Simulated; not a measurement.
Results of revPBE (PAW) for rock-salt CsF.

Run with plane-wave cutoff 520 eV, 10×10×10 k mesh, Fermi–Dirac smearing 0.01 eV, scalar-relativistic PAW data made under PBE.

Pressure at four volumes; x = ln(V/31.015 Å³). One pressure is withheld.

| V (Å³/atom) | x | P (GPa) |
|---|---|---|
| 29.154 | -0.0619 | ? |
| 29.774 | -0.0408 | 0.714 |
| 31.015 | 0.0000 | 0.000 |
| 32.876 | 0.0583 | -0.796 |

Task: Pass a parabola P(x) through the three rows shown, estimate the bulk modulus and its pressure derivative near zero pressure, and predict the withheld pressure.

Result: Slopes between the rows: (0.000 − (0.714))/(0.0000 − (-0.0408)) = -17.50 and (-0.796 − (0.000))/(0.0583 − (0.0000)) = -13.65 GPa. Their difference over the span 0.0991 is c = 3.85/0.0991 = 38.8 GPa, so P(x) = 0.714 + (-17.50)(x − (-0.0408)) + 38.8 (x − (-0.0408))(x − (0.0000)). At the middle row B = −dP/dx = −[-17.50 + 38.8 × 0.0408] = 15.9 GPa, and B′ = dB/dP = 2c/B = 4.9. At x = -0.0619 the parabola gives 1.134 GPa; the run gives 1.141 GPa. The Birch–Murnaghan fit to the energies at all volumes has B0 = 15.8 GPa and B′ = 5.0.

Note: the cell is over a tenth larger than the published one: the level's own overestimate first of all, though another phase or state, or a fault of the published cell, is possible.

Spin–orbit coupling is not included.

The program is an electronic-structure code.
